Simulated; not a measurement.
A nudged elastic band was laid between two geometries of C3H6N2S (12 atoms, charge 0, multiplicity 1).

Method: RKS PBE0-D4/def2-SVP.

```yaml
movable_images: 5
climbing_image: yes
spring: 5.0 eV/Å²
optimiser: quadratic models (default)
start_path: IDPP
force_threshold: 0.05 eV/Å
iteration_limit: 60
end_points: relaxed
```

Image 0:

```xyz
12
Properties=species:S:1:pos:R:3
C 0.838 -0.946 1.561
N 1.075 0.042 0.541
C 0.114 0.357 -0.349
N -1.041 -0.192 -0.527
C -1.418 0.642 -1.642
S 0.183 1.612 -1.599
H 1.765 -1.496 1.784
H 0.089 -1.655 1.182
H 0.449 -0.510 2.498
H 1.845 0.688 0.644
H -1.533 0.111 -2.600
H -2.289 1.292 -1.458
```

Image 6:

```xyz
12
Properties=species:S:1:pos:R:3
C 0.565 -0.671 1.804
N 0.793 0.363 0.828
C 0.102 0.381 -0.328
N -0.719 -0.498 -0.798
C -0.969 0.198 -2.036
S 0.163 1.621 -1.592
H 0.234 -1.575 1.275
H -0.218 -0.403 2.537
H 1.495 -0.898 2.346
H 1.257 1.215 1.109
H -0.617 -0.324 -2.940
H -2.009 0.537 -2.171
```

**Question.** Which bonds break or form, and what moves?

**Answer.** No bond is made or broken. The dihedral H9–C1–N2–H10 goes from 71 to -50°. The two ends are copies of one structure, up to a mirror image or an exchange of like atoms.

**Question.** What energy profile does the band end with?

**Answer.** The forces met the threshold. The highest image is number 4 of 0 to 6, 0.4 kcal/mol above the ends, which have the same energy within 2 meV. A vibrational analysis at the climbing image gives one clearly imaginary mode, 169i cm⁻¹: a first-order saddle point.

| image | path coordinate (Å) | energy (kcal/mol) | dihedral H9–C1–N2–H10 (°) |
| --- | --- | --- | --- |
| 0 | 0.00 | 0.0 | 71 |
| 1 | 0.59 | 0.0 | 61 |
| 2 | 1.18 | 0.0 | 52 |
| 3 | 1.78 | 0.1 | 37 |
| 4 | 2.37 | 0.4 | -4 |
| 5 | 2.94 | 0.1 | -34 |
| 6 | 3.50 | 0.0 | -50 |

**Question.** What is the geometry of the highest image?

**Answer.** 
```xyz
12
Properties=species:S:1:pos:R:3:forces:R:3
C 0.530 -0.690 1.795 0.00 0.01 -0.02
N 0.729 0.397 0.871 0.00 -0.01 0.04
C 0.100 0.402 -0.317 0.00 -0.01 0.00
N -0.678 -0.501 -0.816 0.00 0.01 0.00
C -0.924 0.201 -2.052 0.00 -0.01 0.00
S 0.158 1.652 -1.572 0.00 0.01 0.00
H 0.917 -1.637 1.384 0.00 0.00 0.00
H -0.541 -0.839 2.013 0.00 0.00 0.01
H 1.058 -0.471 2.731 0.00 0.00 0.00
H 1.237 1.220 1.156 0.00 0.01 -0.02
H -0.539 -0.302 -2.954 0.00 0.00 0.00
H -1.969 0.513 -2.205 0.00 0.00 0.00
```

**Question.** What are the harmonic wavenumbers there?

**Answer.** 169i, 104, 177, 209, 276, 400, 572, 635, 750, 822, 900, 1087, 1092, 1108, 1148, 1185, 1196, 1295, 1435, 1444, 1456, 1490, 1547, 1749, 3049, 3075, 3126, 3148, 3183, 3715 cm⁻¹.

Run time: 2.3 min on 2 threads of AMD EPYC 7B13 (Zen 3), on a shared host, peak memory 0.31 GiB.
